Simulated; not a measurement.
# PNH5 radical: a reaction over two bond lengths, part 2 of 2

A grid of calculations on the system H₃P + H₂N, spin multiplicity 2, to see where the energy is lowest and how it rises around there.

UKS PBE0-D4/def2-SVP. The steps go on from the part before.

## (4) The run at (1.007 Å, 2.442 Å)

Input file input.yaml:

```yaml
crystal:
  periodic: [false, false, false]
  atoms:
    - { symbol: H, position_ang: [-0.214549, -0.497334, 1.01047] }
    - { symbol: P, position_ang: [0.982357, 1.468777, 0.194878] }
    - { symbol: "N", position_ang: [-0.729886, -1.195627, 0.499722] }
    - { symbol: H, position_ang: [1.614056, 0.704707, -0.837768] }
    - { symbol: H, position_ang: [-0.103702, 1.827594, -0.665883] }
    - { symbol: H, position_ang: [-1.45845, -0.707756, -0.019369] }
    - { symbol: H, position_ang: [-0.089827, -1.600361, -0.18205] }
magnetization:
  spin_polarized: true
  initial_magnetization: 1
basis:
  gaussian: { orbitals: def2-SVP }
hamiltonian:
  xc: pbe0
  dispersion: d4
output:
  forces: true
relax:
  f_tol: 0.015
  max_steps: 60
  escape_saddle: false
  constraints: [{ distance: [0, 2] }, { distance: [0, 1] }]
```

The run is started by

```bash
dft run input.yaml --threads 1 --pin off --max-ram 2560MiB --backend cpu --events-out ev --progress --plain --runs-dir out
```

Output (excerpt; [...] marks lines left out):

```text
Warning: RAYON_NUM_THREADS=1 ignored (pool sized by the plan → 1); use --threads N
[...]
Functional definition: PBE0
[...]
610 factors; integrals over basis functions are off by at most 2.2e-4 eV
[...]
mean field -10849.31168867 eV, -398.7048506311 hartree, gradient 2.7e-5 eV, S^2 0.755344; 0 other end points of the search recorded, 0 dependent functions left out
[...]
reference -10849.31170927 eV, -398.7048513882 hartree; 14, 13 occupied and 43, 44 virtual orbitals, 610 factors
relax step   1: F+E_penalty+E_count = -10849.37269908 eV  Δ(F+E_penalty+E_count) = +0.000e0 eV  max|allowed force component| = 5.581e-2 eV/Å  Δτ_max = 0.0000 Å  (29 SCF iters, accepted)
[...]
relax step   5: F+E_penalty+E_count = -10849.37849405 eV  Δ(F+E_penalty+E_count) = -1.761e-3 eV  max|allowed force component| = 1.527e-2 eV/Å  Δτ_max = 0.0325 Å  (26 SCF iters, accepted)
[...]
mean field -10849.31693463 eV, -398.7050434165 hartree, gradient 1.2e-5 eV, S^2 0.755331; 1 other end points of the search recorded, 0 dependent functions left out
[...]
reference -10849.31695498 eV, -398.7050441642 hartree; 14, 13 occupied and 43, 44 virtual orbitals, 610 factors
Total energy: -10849.37867236 eV, -398.7073122364 hartree
Atom 0 at    -0.236311    -0.540811     1.071005 Å, force     0.282610     0.346765     0.484731 eV/Å
Atom 1 at     0.943501     1.408917     0.193528 Å, force     0.085900     0.143012    -0.070150 eV/Å
Atom 2 at    -0.735714    -1.203212     0.500154 Å, force    -0.370268    -0.490024    -0.426181 eV/Å
Atom 3 at     1.622017     0.726446    -0.867287 Å, force    -0.002226     0.002648     0.003136 eV/Å
Atom 4 at    -0.092141     1.848562    -0.692825 Å, force     0.003748    -0.001243     0.002733 eV/Å
Atom 5 at    -1.431108    -0.674433    -0.023822 Å, force     0.001662    -0.001560     0.002633 eV/Å
Atom 6 at    -0.070245    -1.565470    -0.180753 Å, force    -0.001425     0.000401     0.003098 eV/Å
Dipole moment:     0.035617     0.110942    -0.337314 e Å
```

Wall time 13 s (1 thread of Arm Neoverse V1, shared host); peak memory 0.13 GiB.

Energy on the map's scale: −85 kJ/mol.

## (5) Grid point (1.270 Å, 1.454 Å)

Input file input.yaml:

```yaml
crystal:
  periodic: [false, false, false]
  atoms:
    - { symbol: H, position_ang: [0.048047, -0.04124, 0.679483] }
    - { symbol: P, position_ang: [0.791836, 1.158052, 0.329352] }
    - { symbol: "N", position_ang: [-0.654422, -1.086466, 0.515348] }
    - { symbol: H, position_ang: [1.563068, 0.60814, -0.741817] }
    - { symbol: H, position_ang: [-0.157688, 1.727444, -0.575505] }
    - { symbol: H, position_ang: [-1.463207, -0.746889, -0.01929] }
    - { symbol: H, position_ang: [-0.127635, -1.619041, -0.187571] }
magnetization:
  spin_polarized: true
  initial_magnetization: 1
basis:
  gaussian: { orbitals: def2-SVP }
hamiltonian:
  xc: pbe0
  dispersion: d4
output:
  forces: true
relax:
  f_tol: 0.015
  max_steps: 60
  escape_saddle: false
  constraints: [{ distance: [0, 2] }, { distance: [0, 1] }]
```

The run is started by

```bash
dft run input.yaml --threads 1 --pin off --max-ram 2560MiB --backend cpu --events-out ev --progress --plain --runs-dir out
```

Output:

```text
Warning: RAYON_NUM_THREADS=1 ignored (pool sized by the plan → 1); use --threads N
[... 8 set-up lines as earlier in the session ...]
613 factors; integrals over basis functions are off by at most 2.8e-4 eV
mean field evaluation 1: about -10842.5475 eV, gradient 3.5e1 eV
mean field evaluation 2: about -10826.9077 eV, gradient 6.2e1 eV
mean field evaluation 4: about -10848.0513 eV, gradient 3.3e0 eV
mean field evaluation 8: about -10848.1377 eV, gradient 7.8e-2 eV
mean field evaluation 16: about -10848.1378 eV, gradient 7.4e-5 eV
mean field -10848.13776367 eV, -398.6617096829 hartree, gradient 7.4e-5 eV, S^2 0.760206; 0 other end points of the search recorded, 0 dependent functions left out
the calculation of the forces begins
reference -10848.13778347 eV, -398.6617104106 hartree; 14, 13 occupied and 43, 44 virtual orbitals, 613 factors
relax step   1: F+E_penalty+E_count = -10848.20349045 eV  Δ(F+E_penalty+E_count) = +0.000e0 eV  max|allowed force component| = 2.520e-1 eV/Å  Δτ_max = 0.0000 Å  (28 SCF iters, accepted)
  distance H 0 - N 2 held at 1.270000 Å   reaction = -3.5992e-1 eV/Å
  distance H 0 - P 1 held at 1.454000 Å   reaction = -3.4692e0 eV/Å
these checks for a lower state are left out or cut short: starts, cluster_reference, orbital_swaps, neighbouring_geometries, increment
613 factors; integrals over basis functions are off by at most 2.8e-4 eV
mean field -10848.14600692 eV, -398.6620126168 hartree, gradient 8.7e-5 eV, S^2 0.760405; 0 other end points of the search recorded, 0 dependent functions left out
the calculation of the forces begins
reference -10848.14602672 eV, -398.6620133446 hartree; 14, 13 occupied and 43, 44 virtual orbitals, 613 factors
relax step   2: F+E_penalty+E_count = -10848.21190153 eV  Δ(F+E_penalty+E_count) = -8.411e-3 eV  max|allowed force component| = 5.050e-2 eV/Å  Δτ_max = 0.0338 Å  (28 SCF iters, accepted)
  distance H 0 - N 2 held at 1.270000 Å   reaction = -3.0802e-1 eV/Å
  distance H 0 - P 1 held at 1.454000 Å   reaction = -3.3607e0 eV/Å
these checks for a lower state are left out or cut short: starts, cluster_reference, orbital_swaps, neighbouring_geometries, increment
613 factors; integrals over basis functions are off by at most 2.8e-4 eV
mean field -10848.14652162 eV, -398.6620315316 hartree, gradient 1.6e-5 eV, S^2 0.760452; 0 other end points of the search recorded, 0 dependent functions left out
the calculation of the forces begins
reference -10848.14654138 eV, -398.6620322580 hartree; 14, 13 occupied and 43, 44 virtual orbitals, 613 factors
relax step   3: F+E_penalty+E_count = -10848.21252343 eV  Δ(F+E_penalty+E_count) = -6.219e-4 eV  max|allowed force component| = 2.653e-2 eV/Å  Δτ_max = 0.0143 Å  (27 SCF iters, accepted)
  distance H 0 - N 2 held at 1.270000 Å   reaction = -2.8524e-1 eV/Å
  distance H 0 - P 1 held at 1.454000 Å   reaction = -3.3345e0 eV/Å
these checks for a lower state are left out or cut short: starts, cluster_reference, orbital_swaps, neighbouring_geometries, increment
613 factors; integrals over basis functions are off by at most 2.8e-4 eV
mean field evaluation 32: about -10848.1466 eV, gradient 1.9e-5 eV
mean field -10848.14657134 eV, -398.6620333589 hartree, gradient 2.6e-5 eV, S^2 0.760450; 0 other end points of the search recorded, 0 dependent functions left out
the calculation of the forces begins
reference -10848.14659111 eV, -398.6620340854 hartree; 14, 13 occupied and 43, 44 virtual orbitals, 613 factors
relax step   4: F+E_penalty+E_count = -10848.21256927 eV  Δ(F+E_penalty+E_count) = -4.584e-5 eV  max|allowed force component| = 4.803e-3 eV/Å  Δτ_max = 0.0021 Å  (22 SCF iters, accepted)
  distance H 0 - N 2 held at 1.270000 Å   reaction = -2.8564e-1 eV/Å
  distance H 0 - P 1 held at 1.454000 Å   reaction = -3.3346e0 eV/Å
613 factors; integrals over basis functions are off by at most 2.8e-4 eV
mean field -10848.14657134 eV, -398.6620333589 hartree, gradient 2.6e-5 eV, S^2 0.760450; 1 other end points of the search recorded, 0 dependent functions left out
the calculation of the forces begins
reference -10848.14659111 eV, -398.6620340854 hartree; 14, 13 occupied and 43, 44 virtual orbitals, 613 factors
Total energy: -10848.21258904 eV, -398.6644594646 hartree
Atom 0 at     0.050875    -0.033090     0.661148 Å, force    -1.558846    -2.521197     0.788644 eV/Å
Atom 1 at     0.799586     1.169337     0.332945 Å, force     1.716512     2.756978    -0.757495 eV/Å
Atom 2 at    -0.650934    -1.080976     0.511817 Å, force    -0.156988    -0.235311    -0.030885 eV/Å
Atom 3 at     1.545377     0.569628    -0.728305 Å, force    -0.002024     0.001371     0.002177 eV/Å
Atom 4 at    -0.183621     1.695953    -0.560417 Å, force     0.002282    -0.001181     0.001660 eV/Å
Atom 5 at    -1.451185    -0.722430    -0.024522 Å, force     0.000196    -0.000818    -0.002147 eV/Å
Atom 6 at    -0.110099    -1.598421    -0.192667 Å, force    -0.001134     0.000157    -0.001955 eV/Å
Dipole moment:    -0.083113    -0.047391    -0.444982 e Å
```

It took 9.6 s on 1 thread of Arm Neoverse V1, shared host; peak memory 0.13 GiB.

Step by step:

| step | energy from step 1 (eV) | largest force component (eV/Å) |
| --- | --- | --- |
| 1 | 0.0000 | 0.2520 |
| 2 | -0.0084 | 0.0505 |
| 3 | -0.0090 | 0.0265 |
| 4 | -0.0091 | 0.0048 |

Close pairs (by a distance rule), those that changed most:

| bond | before (Å) | after (Å) | change (Å) |
| --- | --- | --- | --- |
| P2–H4 | 1.430 | 1.429 | -0.001 |
| P2–H5 | 1.430 | 1.429 | -0.001 |
| N3–H6 | 1.027 | 1.028 | +0.001 |
| N3–H7 | 1.027 | 1.028 | +0.001 |
| H1–N3 | 1.270 | 1.270 | +0.000 |
| H1–P2 | 1.454 | 1.454 | +0.000 |

Energy on the map's scale: 27 kJ/mol.

## (6) Energy over the grid

81 points were computed. Energies in kJ/mol, from a guessed transition structure relaxed with its forming and breaking bonds held:

```tsv
distance H1–P2 (bond that breaks) (Å) ↓, distance H1–N3 (bond that forms) (Å) →	0.918	1.007	1.130	1.270	1.423	1.585	1.756	1.934	2.118
2.442	−57	−85	−67	−11	62	136	199	243	271
2.258	−50	−81	−66	−13	55	122	176	212	234
2.080	−39	−72	−62	−16	44	100	143	170	186
1.909	−19	−57	−54	−17	31	74	104	123	133
1.747	13	−31	−39	−15	18	47	66	77	83
1.594	63	11	−10	−3	13	27	36	41	43
1.454	138	74	39	27	26	26	26	25	25
1.331	242	167	115	84	66	54	46	41	38
1.242	351	266	199	155	124	103	89	81	76
```

On the same grid, dipole moment (D):

| distance H1–P2 (bond that breaks) (Å) ↓, distance H1–N3 (bond that forms) (Å) → | 0.918 | 1.007 | 1.130 | 1.270 | 1.423 | 1.585 | 1.756 | 1.934 | 2.118 |
| --- | --- | --- | --- | --- | --- | --- | --- | --- | --- |
| 2.442 | 1.65 | 1.71 | 1.86 | 2.03 | 2.21 | 2.33 | 2.40 | 2.48 | 2.56 |
| 2.258 | 1.82 | 1.87 | 1.98 | 2.11 | 2.24 | 2.34 | 2.41 | 2.50 | 2.58 |
| 2.080 | 1.94 | 1.98 | 2.03 | 2.13 | 2.23 | 2.29 | 2.37 | 2.47 | 2.56 |
| 1.909 | 2.02 | 2.04 | 2.08 | 2.13 | 2.19 | 2.25 | 2.33 | 2.47 | 2.55 |
| 1.747 | 2.10 | 2.09 | 2.11 | 2.14 | 2.18 | 2.25 | 2.36 | 2.48 | 2.59 |
| 1.594 | 1.96 | 2.15 | 2.14 | 2.15 | 2.20 | 2.28 | 2.37 | 2.48 | 2.60 |
| 1.454 | 2.06 | 2.03 | 2.18 | 2.19 | 2.23 | 2.30 | 2.39 | 2.47 | 2.59 |
| 1.331 | 2.19 | 2.08 | 2.24 | 2.22 | 2.26 | 2.32 | 2.41 | 2.49 | 2.59 |
| 1.242 | 2.31 | 2.15 | 2.08 | 2.25 | 2.28 | 2.33 | 2.39 | 2.48 | 2.53 |

On the same grid, ⟨S²⟩ (ħ²):

| distance H1–P2 (bond that breaks) (Å) ↓, distance H1–N3 (bond that forms) (Å) → | 0.918 | 1.007 | 1.130 | 1.270 | 1.423 | 1.585 | 1.756 | 1.934 | 2.118 |
| --- | --- | --- | --- | --- | --- | --- | --- | --- | --- |
| 2.442 | 0.76 | 0.76 | 0.76 | 0.76 | 0.76 | 0.79 | 0.87 | 0.97 | 1.04 |
| 2.258 | 0.76 | 0.76 | 0.76 | 0.76 | 0.77 | 0.80 | 0.85 | 0.88 | 0.89 |
| 2.080 | 0.76 | 0.76 | 0.76 | 0.76 | 0.77 | 0.79 | 0.81 | 0.81 | 0.79 |
| 1.909 | 0.76 | 0.76 | 0.76 | 0.76 | 0.77 | 0.78 | 0.78 | 0.77 | 0.76 |
| 1.747 | 0.76 | 0.76 | 0.76 | 0.76 | 0.77 | 0.77 | 0.77 | 0.76 | 0.76 |
| 1.594 | 0.76 | 0.76 | 0.76 | 0.76 | 0.76 | 0.76 | 0.76 | 0.76 | 0.75 |
| 1.454 | 0.76 | 0.76 | 0.76 | 0.76 | 0.76 | 0.76 | 0.76 | 0.75 | 0.75 |
| 1.331 | 0.76 | 0.76 | 0.76 | 0.76 | 0.76 | 0.76 | 0.76 | 0.75 | 0.75 |
| 1.242 | 0.76 | 0.76 | 0.76 | 0.76 | 0.76 | 0.76 | 0.75 | 0.75 | 0.75 |

## (7) Summary of results

What follows sums up all 2 parts.

```
               quantity                                                                               value
           lowest point                                                      (1.007 Å, 2.442 Å), −85 kJ/mol
 highest computed point                                     (0.918 Å, 1.242 Å), 436 kJ/mol above the lowest
      dipole moment (D)  1.65 at (0.918 Å, 2.442 Å) to 2.60 at (2.118 Å, 1.594 Å); 1.71 at the lowest point
              ⟨S²⟩ (ħ²)  0.75 at (2.118 Å, 1.242 Å) to 1.04 at (2.118 Å, 2.442 Å); 0.76 at the lowest point
time for the whole task                                                     18 min on 1 thread, shared host
```

The lowest computed point is at (1.007 Å, 2.442 Å), −85 kJ/mol from a guessed transition structure relaxed with its forming and breaking bonds held. It lies at the edge of the scanned range, so the true minimum may lie outside. The highest computed point, (0.918 Å, 1.242 Å), lies 436 kJ/mol above the lowest.
